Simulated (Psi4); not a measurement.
# C4H8O2 (SMILES C1COCOC1): B3LYP/6-31G(d) (Cartesian functions)

Aim: the energy change on altering one bond length of C4H8O2 at B3LYP/6-31G* (Cartesian functions), from 2 runs. 

Program for the calculation: Psi4 1.11.

2 further runs of the same task are left out: 2 set aside as unsound or not needed. Runs told in other sessions of the task aren't counted.

## (1) Starting point

C4H8O2 has 14 atoms, charge 0, and is taken as a singlet. SMILES: `C1COCOC1`. Geometry: relaxed at PBE0-D4/def2-TZVP. This is one conformer, not always the lowest.

Bond lengths: C1–C2 1.518 Å, C2–O3 1.414 Å, O3–C4 1.394 Å, C4–O5 1.394 Å, C1–C6 1.518 Å, O5–C6 1.414 Å, C1–H7 1.093 Å, C1–H8 1.094 Å, C2–H9 1.091 Å, C2–H10 1.102 Å, C4–H11 1.107 Å, C4–H12 1.089 Å, C6–H13 1.091 Å, C6–H14 1.102 Å. Some angles: C1–C2–O3 110.4°, C2–C1–C6 108.6°, C2–O3–C4 110.8°, O3–C4–O5 113.0°, C4–O5–C6 110.8°, C1–C6–O5 110.4°, C1–C2–H9 112.1°, C1–C2–H10 110.0°, O3–C2–H9 106.8°, O3–C2–H10 109.4°.

## (2) Energy and gradient at B3LYP/6-31G(d) (Cartesian functions)

c4h8o2.dat

```
memory 2.2 GB

molecule system {
  0 1
  C
  C 1 1.517807
  O 2 1.413996 1 110.36877
  C 3 1.394147 2 110.80156 1 -56.64974
  O 4 1.394155 3 113.04005 2 61.42221
  C 5 1.413989 4 110.80164 3 -61.42207
  H 1 1.093319 2 109.44226 3 -66.8595
  H 1 1.094016 7 108.23483 6 -120.52776
  H 2 1.090803 3 106.75007 4 -178.68975
  H 2 1.10222 9 108.10518 3 117.63845
  H 4 1.106653 3 109.3766 2 -60.70052
  H 4 1.089337 11 110.41384 5 -117.8518
  H 6 1.090809 5 106.74979 4 178.68918
  H 6 1.102225 13 108.10498 5 -117.63814
  symmetry c1
}

set {
  basis                6-31G*
  puream               false
  e_convergence        1e-09
  d_convergence        1e-08
  scf_type             pk
  dft_radial_points    99
  dft_spherical_points 590
}

e, wfn = gradient('b3lyp', return_wfn=True)
oeprop(wfn, 'WIBERG_LOWDIN_INDICES', 'MAYER_INDICES', 'LOWDIN_CHARGES', title='B3LYP')
```

Started as:

```console
psi4 c4h8o2.dat c4h8o2.out -n 1
```

c4h8o2.out:

```text
Psi4 1.11 release

gradient() will perform analytic gradient computation.

   => Loading Basis Set <=

    Name: 6-31G*
    Role: ORBITAL
    Keyword: BASIS

         ---------------------------------------------------------
                                   SCF
                              RKS Reference
                        1 Threads,   2098 MiB Core
         ---------------------------------------------------------

  ==> Geometry <==

    Molecular point group: c1
    Full point group: C1

    Geometry (in Angstrom), charge = 0, multiplicity = 1:

       Center              X                  Y                   Z               Mass
    ------------   -----------------  -----------------  -----------------  -----------------
         C            0.561920727849     1.078686184167    -0.791137353449    12.000000000000
         C            0.561920727849     1.078686184167     0.726669646551    12.000000000000
         O            0.561920727849    -0.246895254968     1.218826670516    15.994914619570
[... 10 lines of this table left out ...]
         H           -1.546105051051     0.677344402085    -1.033332150444     1.007825032230

  Running in c1 symmetry.

  Rotational constants: A =      0.16895  B =      0.16247  C =      0.09309 [cm^-1]
  Rotational constants: A =   5065.07681  B =   4870.80868  C =   2790.86664 [MHz]
  Nuclear repulsion =  266.505468000602320

  Charge       = 0
  Multiplicity = 1
  Electrons    = 48
  Nalpha       = 24
  Nbeta        = 24

  ==> Algorithm <==

  SCF Algorithm Type is PK.
  DIIS enabled.
  MOM disabled.
  Fractional occupation disabled.
  Guess Type is SAD.
  Energy threshold   = 1.00e-09
  Density threshold  = 1.00e-08
  Integral threshold = 1.00e-12

  ==> Primary Basis <==

  Basis Set: 6-31G*
    Blend: 6-31G*
    Number of shells: 52
    Number of basis functions: 106
    Number of Cartesian functions: 106
    Spherical Harmonics?: false
    Max angular momentum: 2

  ==> DFT Potential <==

   => LibXC <=

    Version 7.1.2

   => Composite Functional: B3LYP <=

    B3LYP Hyb-GGA Exchange-Correlation Functional

    Deriv               =              1
    GGA                 =           TRUE
    Meta                =          FALSE

    Exchange Hybrid     =           TRUE
    MP2 Hybrid          =          FALSE

   => Exchange Functionals <=

    0.0800   Slater exchange
    0.7200         Becke 88

   => Exact (HF) Exchange <=

    0.2000               HF

   => Correlation Functionals <=

    0.1900   Vosko, Wilk & Nusair (VWN5_RPA)
    0.8100   Lee, Yang & Parr

   => LibXC Density Thresholds  <==

    XC_HYB_GGA_XC_B3LYP:  1.00E-15

   => Molecular Quadrature <=

    Radial Scheme          =       TREUTLER
    Pruning Scheme         =           NONE
    Nuclear Scheme         =       TREUTLER

    Blocking Scheme        =         OCTREE
    BS radius alpha        =              1
    Pruning alpha          =              1
    Radial Points          =             99
    Spherical Points       =            590
    Total Points           =         753974
    Total Blocks           =           5294
    Max Points             =            256
    Max Functions          =            105
    Weights Tolerance      =       1.00E-15

  ==> Integral Setup <==

  Using in-core PK algorithm.
   Calculation information:
      Number of atoms:                  14
      Number of AO shells:              52
      Number of primitives:            122
      Number of atomic orbitals:       106
      Number of basis functions:       106

      Integral cutoff                 1.00e-12
      Number of threads:                 1

  Performing in-core PK
  Using 32165912 doubles for integral storage.
  We computed 916194 shell quartets total.
  Whereas there are 950131 unique shell quartets.

  ==> DiskJK: Disk-Based J/K Matrices <==

    J tasked:                  Yes
    K tasked:                  Yes
    wK tasked:                  No
    Memory [MiB]:              963
    Schwarz Cutoff:          1E-12

  Cached 25.0% of DFT collocation blocks in 0.498 [GiB].

  Minimum eigenvalue in the overlap matrix is 3.8768452450E-03.
  Reciprocal condition number of the overlap matrix is 5.1030136140E-04.
    Using symmetric orthogonalization.

  ==> Pre-Iterations <==

  SCF Guess: Superposition of Atomic Densities via on-the-fly atomic UHF (no occupation information).

   -------------------------
    Irrep   Nso     Nmo
   -------------------------
     A        106     106
   -------------------------
    Total     106     106
   -------------------------

  ==> Iterations <==

                        Total Energy        Delta E     RMS |[F,P]|

   @RKS iter SAD:  -307.24089975615948   -3.07241e+02   0.00000e+00
   @RKS iter   1:  -307.38124794465466   -1.40348e-01   7.19953e-03 DIIS/ADIIS
   @RKS iter   2:  -307.27224510606948    1.09003e-01   8.70837e-03 DIIS/ADIIS
   @RKS iter   3:  -307.66187415049114   -3.89629e-01   9.09963e-04 DIIS/ADIIS
   @RKS iter   4:  -307.66485898293604   -2.98483e-03   3.89347e-04 DIIS/ADIIS
   @RKS iter   5:  -307.66549203706427   -6.33054e-04   8.48773e-05 DIIS
   @RKS iter   6:  -307.66552431109994   -3.22740e-05   1.07542e-05 DIIS
   @RKS iter   7:  -307.66552480240574   -4.91306e-07   4.67134e-06 DIIS
   @RKS iter   8:  -307.66552491571815   -1.13312e-07   3.52795e-07 DIIS
   @RKS iter   9:  -307.66552491647326   -7.55108e-10   5.23322e-08 DIIS
   @RKS iter  10:  -307.66552491648923   -1.59730e-11   1.59273e-08 DIIS
   @RKS iter  11:  -307.66552491648952   -2.84217e-13   5.72270e-09 DIIS
  Energy and wave function converged.

  ==> Post-Iterations <==

   Electrons on quadrature grid:
      Ntotal   =   47.9999986408 ; deviation = -1.359e-06

    Orbital Energies [Eh]
    ---------------------

    Doubly Occupied:

       1A    -19.150328     2A    -19.150325     3A    -10.273245
       4A    -10.234019     5A    -10.234018     6A    -10.186593
       7A     -1.079151     8A     -1.009304     9A     -0.795896
[... 4 lines of this table left out ...]
      22A     -0.317981    23A     -0.267219    24A     -0.260265

    Virtual:

      25A      0.092741    26A      0.118453    27A      0.130819
      28A      0.132370    29A      0.145990    30A      0.149459
      31A      0.168083    32A      0.182637    33A      0.185157
[... 23 lines of this table left out ...]
     103A      4.178202   104A      4.367411   105A      4.368239
     106A      4.549502

    Final Occupation by Irrep:
              A
    DOCC [    24 ]
    NA   [    24 ]
    NB   [    24 ]

  @RKS Final Energy:  -307.66552491648952

   => Energetics <=

    Nuclear Repulsion Energy =            266.5054680006023204
    One-Electron Energy =                -946.4192777462397999
    Two-Electron Energy =                 406.1871219296349409
    DFT Exchange-Correlation Energy =     -33.9388371004869498
    Empirical Dispersion Energy =           0.0000000000000000
    VV10 Nonlocal Energy =                  0.0000000000000000
    Total Energy =                       -307.6655249164895167

Computation Completed

Properties will be evaluated at   0.000000,   0.000000,   0.000000 [a0]

Properties computed using the SCF density matrix

 Multipole Moments:

 ------------------------------------------------------------------------------------
     Multipole            Electronic (a.u.)      Nuclear  (a.u.)        Total (a.u.)
 ------------------------------------------------------------------------------------

 L = 1.  Multiply by 2.5417464519 to convert [e a0] to [Debye]
 Dipole X            :          0.6446498           -0.8774721           -0.2328223
 Dipole Y            :         -3.2507497            3.9567917            0.7060419
 Dipole Z            :          1.0507391           -1.2259919           -0.1752528
 Magnitude           :                                                    0.7638161

 ------------------------------------------------------------------------------------

	total time  =         33 seconds =       0.55 minutes

         ------------------------------------------------------------
                                   SCF GRAD
         ------------------------------------------------------------

  ==> Geometry <==

    Molecular point group: c1
    Full point group: C1

    Geometry (in Angstrom), charge = 0, multiplicity = 1:

       Center              X                  Y                   Z               Mass
    ------------   -----------------  -----------------  -----------------  -----------------
         C            0.561920727849     1.078686184167    -0.791137353449    12.000000000000
         C            0.561920727849     1.078686184167     0.726669646551    12.000000000000
         O            0.561920727849    -0.246895254968     1.218826670516    15.994914619570
[... 10 lines of this table left out ...]
         H           -1.546105051051     0.677344402085    -1.033332150444     1.007825032230

  Nuclear repulsion =  266.505468000602320

  ==> Basis Set <==

  Basis Set: 6-31G*
    Blend: 6-31G*
    Number of shells: 52
    Number of basis functions: 106
    Number of Cartesian functions: 106
    Spherical Harmonics?: false
    Max angular momentum: 2

  ==> DirectJKGrad: Integral-Direct SCF Gradients <==

    Gradient:                    1
    J tasked:                  Yes
    K tasked:                  Yes
    wK tasked:                  No
    Integrals threads:           1
    Schwarz Cutoff:          1E-12

  ==> DFT Potential <==

   => LibXC <=

    Version 7.1.2

   => Composite Functional: B3LYP <=

    B3LYP Hyb-GGA Exchange-Correlation Functional

    Deriv               =              1
    GGA                 =           TRUE
    Meta                =          FALSE

    Exchange Hybrid     =           TRUE
    MP2 Hybrid          =          FALSE

   => Exchange Functionals <=

    0.0800   Slater exchange
    0.7200         Becke 88

   => Exact (HF) Exchange <=

    0.2000               HF

   => Correlation Functionals <=

    0.1900   Vosko, Wilk & Nusair (VWN5_RPA)
    0.8100   Lee, Yang & Parr

   => LibXC Density Thresholds  <==

    XC_HYB_GGA_XC_B3LYP:  1.00E-15

   => Molecular Quadrature <=

    Radial Scheme          =       TREUTLER
    Pruning Scheme         =           NONE
    Nuclear Scheme         =       TREUTLER

    Blocking Scheme        =         OCTREE
    BS radius alpha        =              1
    Pruning alpha          =              1
    Radial Points          =             99
    Spherical Points       =            590
    Total Points           =         753974
    Total Blocks           =           5294
    Max Points             =            256
    Max Functions          =            105
    Weights Tolerance      =       1.00E-15

  -Total Gradient:
     Atom            X                  Y                   Z
    ------   -----------------  -----------------  -----------------
       1       -0.003455576226    -0.004026598421     0.003727692407
       2       -0.000850525864    -0.005826754976    -0.003492019467
       3       -0.006856566821     0.003068888541    -0.006910731853
[... 10 lines of this table left out ...]
      14        0.001728159726    -0.001182335125     0.000144614083

	total time  =         10 seconds =       0.17 minutes

Properties will be evaluated at   0.000000,   0.000000,   0.000000 [a0]

Properties computed using the B3LYP density matrix

  Lowdin Charges: (a.u.)
   Center  Symbol    Alpha    Beta     Spin     Total
       1     C     3.15116  3.15116  0.00000 -0.30232
       2     C     3.05758  3.05758  0.00000 -0.11517
       3     O     4.13766  4.13766  0.00000 -0.27531
[... 10 lines of this table left out ...]
      14     H     0.44031  0.44031  0.00000  0.11938

  Total alpha = 24.00000, Total beta = 24.00000, Total charge = -0.00000

  Mayer Bond Indices:

  Irrep: 1 Size: 14 x 14

                 1                   2                   3                   4                   5

    1     0.00000000000000     0.99262300311752     0.00880132067679    -0.00186721675920     0.00880163943191
    2     0.99262300311752     0.00000000000000     0.93658856267559     0.01431723700493    -0.00192052897690
    3     0.00880132067679     0.93658856267559     0.00000000000000     0.96884939519704     0.00481174401025
[... 10 lines of this table left out ...]
   14    -0.01200975994373    -0.00002873914798     0.00134483940850     0.00198030364736     0.00997628537883

                 6                   7                   8                   9                  10

    1     0.99262112737505     0.93170484565276     0.92776820937285    -0.00960728414037    -0.01201017319030
    2     0.00309480379983    -0.00877013106373    -0.00263817127436     0.94341680529037     0.92025661906190
    3    -0.00192038138472     0.00365578198041     0.01147819797286    -0.00686302161683     0.00997550577359
[... 10 lines of this table left out ...]
   14     0.92025606370108     0.01078352954816    -0.00006525880523     0.00025163455972     0.00468004573989

                11                  12                  13                  14

    1    -0.00149120438508     0.00004090692308    -0.00960711400260    -0.01200975994373
    2     0.00003454485278     0.00901255118286     0.00702254791050    -0.00002873914798
    3     0.00918635050738    -0.00703199418014     0.00017780529826     0.00134483940850
[... 10 lines of this table left out ...]
   14     0.01226909834630     0.00023619910103    -0.01389174867138     0.00000000000000

  Atomic Valences:

 #  #
 Irrep: 1
      1:    3.815768300128687
      2:    3.813009104433303
      3:    1.939054106318989
      4:    3.833694880750824
      5:    1.939049402971592
      6:    3.813011622913007
      7:    0.932040500811990
      8:    0.933641990048453
      9:    0.931660622815621
     10:    0.935781841504844
     11:    0.938215489583419
     12:    0.935051132295537
     13:    0.931661310051607
     14:    0.935782492862535

  Wiberg Bond Indices using Orthogonal Lowdin Orbitals:

  Irrep: 1 Size: 14 x 14

                 1                   2                   3                   4                   5

    1     0.00000000000000     1.07304961908865     0.05493775081166     0.01362396782716     0.05692443420004
    2     1.07304961908865     0.00000000000000     1.10751422514564     0.05090187006690     0.01074039105201
    3     0.05493775081166     1.10751422514564     0.00000000000000     1.16082202316936     0.08194302181467
[... 10 lines of this table left out ...]
   14     0.01953856952626     0.00367923955375     0.00172726169776     0.00712086944152     0.03546361772725

                 6                   7                   8                   9                  10

    1     1.07592982312341     0.91532460787052     0.90967192414287     0.01793640897003     0.01810714200871
    2     0.03813494569871     0.01676715551598     0.02144697487581     0.92309050968155     0.90786879736977
    3     0.01081913613582     0.00285773984342     0.01453147729730     0.01945319015450     0.03550653199940
[... 10 lines of this table left out ...]
   14     0.90700327271095     0.01388460586314     0.00145821136688     0.00012907190245     0.00212504842648

                11                  12                  13                  14

    1     0.00136005680462     0.00050994919371     0.01843708037632     0.01953856952626
    2     0.00777038876337     0.01291678595757     0.01178004119458     0.00367923955375
    3     0.04026299914567     0.02118741205695     0.00064933728501     0.00172726169776
[... 10 lines of this table left out ...]
   14     0.00660587678901     0.00018616347290     0.00675944064228     0.00000000000000

  Atomic Valences:

 #  #
 Irrep: 1
      1:    4.175351333943964
      2:    4.185660943964288
      3:    2.552212106557173
      4:    4.278972371002310
      5:    2.544005637919206
      6:    4.189716965263806
      7:    0.996334210672045
      8:    0.994426776282109
      9:    0.997832322400938
     10:    1.006059311984917
     11:    1.011223635898177
     12:    0.998541713258444
     13:    0.996100467528947
     14:    1.005681249120645

    Psi4 run time: 0:00:42.60
```

Wall time 44 s (1 thread of AMD EPYC 7B13 (Zen 3), shared host); peak memory 1 GiB.

(Part 1 of 2 ends here.)
